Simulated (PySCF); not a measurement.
**BH2F− (SMILES [BH2-]F): UM06-2X/STO-6G**

What is the vertical doublet–quartet gap of BH2F− at UM06-2X/STO-6G? 

The calculation is run with PySCF 2.14.0.

10 further runs of the same task are left out: 10 set aside as unsound or not needed.

### 1 The system as given

BH2F− has 4 atoms, charge -1, and is taken as a doublet. As SMILES, `[BH2-]F`. The coordinates come from a GFN2-xTB relaxation.

Bond lengths: B1–F2 1.499 Å, B1–H3 1.242 Å, B1–H4 1.242 Å. Angles: F2–B1–H3 108.4°, F2–B1–H4 108.4°, H3–B1–H4 113.0°.

### 2 A single-point energy at UM06-2X/STO-6G

run.py reads:

```python
# [BH2-]F
from pyscf import gto, dft

molecule = gto.Mole()
molecule.atom = 'B -0.086340 0.304430 0.102380; F 1.031910 -0.468820 0.732960; H -1.140340 -0.333670 0.256190; H 0.194760 0.498060 -1.091520'
molecule.charge = -1
molecule.max_memory = 1860
molecule.spin = 1
molecule.verbose = 3
molecule.basis = 'sto-6g'
molecule.build()

mf = dft.UKS(molecule)
mf.xc = 'm06-2x'
mf.conv_tol = 1e-10
mf.grids.level = 5
mf.kernel()
if not mf.converged:
    mf = mf.newton().run(mf.mo_coeff, mf.mo_occ)

e_tot = mf.e_tot
print('Final energy', e_tot)
```

Launch:

```console
$ OMP_NUM_THREADS=1 python run.py
```

Output:

```text
WARN: HOMO -0.0200081931446927 >= LUMO -0.0200081931446929

converged SCF energy = -125.091916380707  <S^2> = 0.75219321  2S+1 = 2.002192
Final energy -125.09191638070746
```

It took 4.5 s on 1 thread of Arm Neoverse V1, shared host; peak memory 0.19 GiB.

### 3 The quartet at the same level

run.py reads:

```python
from pyscf import gto, dft

mol = gto.Mole()
mol.atom = [
    ('B', (-0.086340, 0.304430, 0.102380)),
    ('F', (1.031910, -0.468820, 0.732960)),
    ('H', (-1.140340, -0.333670, 0.256190)),
    ('H', (0.194760, 0.498060, -1.091520)),
]
mol.charge = -1
mol.verbose = 3
mol.max_memory = 1860
mol.spin = 3
mol.basis = 'sto-6g'
mol.build()

myscf = dft.UKS(mol, xc='m06-2x')
myscf.conv_tol = 1e-10
myscf.grids.level = 5
myscf.kernel()
if not myscf.converged:
    myscf = myscf.newton().run(myscf.mo_coeff, myscf.mo_occ)

e_tot = myscf.e_tot
print('E = %.10f Eh' % e_tot)
```

Launch:

```console
$ OMP_NUM_THREADS=1 python run.py
```

Output:

```text
WARN: HOMO 0.269715681765998 >= LUMO -0.3064237255572

WARN: HOMO 0.713703282471579 >= LUMO 0.428075505562836

WARN: HOMO 0.629701456828653 >= LUMO 0.309985479394486

WARN: HOMO 0.575595097846302 >= LUMO 0.320144593050809

WARN: HOMO 0.57287059402108 >= LUMO 0.318911140412557

WARN: HOMO 0.569919886469935 >= LUMO 0.317484318150784

WARN: HOMO 0.568502617160106 >= LUMO 0.317187380624891

WARN: HOMO 0.568443749907754 >= LUMO 0.317172305975337

WARN: HOMO 0.568467921940315 >= LUMO 0.317184472200571

WARN: HOMO 0.568466864258149 >= LUMO 0.317187390485643

WARN: HOMO 0.568465669864029 >= LUMO 0.317186914128125

WARN: HOMO 0.56846584790693 >= LUMO 0.31718705280335

WARN: HOMO 0.568465903393541 >= LUMO 0.317187116770047

converged SCF energy = -124.628222091074  <S^2> = 3.7509135  2S+1 = 4.0004567
E = -124.6282220911 Eh
```

Wall time 4.8 s (1 thread of Arm Neoverse V1, shared host); peak memory 0.18 GiB.

### 4 Outcome

Level: UM06-2X/STO-6G.

| quantity | value |
| --- | --- |
| doublet: total energy | -125.09192 Eh |
| doublet: HOMO energy (highest over α and β) | 6.64 eV |
| doublet: LUMO energy (lowest over α and β) | 15.34 eV |
| doublet: ⟨S²⟩ | 0.752 |
| quartet: total energy | -124.62822 Eh |
| quartet: HOMO energy (highest over α and β) | 15.47 eV |
| quartet: ⟨S²⟩ | 3.751 |
| vertical energy of the quartet above the doublet | 12.618 eV |

In words: At this shape the quartet lies 12.62 eV (1217 kJ/mol) above the doublet. For an anion a state so high probably lies above electron detachment. In a minimal basis such a difference can be off by several eV, whatever the method. Mulliken charges (doublet) run from -0.32 on F2 to -0.21 on B1; they depend strongly on the basis. The HOMO (doublet) lies at positive energy, 6.64 eV; only total energies tell whether the electron is bound. Mulliken charges (quartet) run from -0.56 on B1 to +0.01 on F2. The HOMO (quartet) lies at positive energy, 15.47 eV; only total energies tell whether the electron is bound.
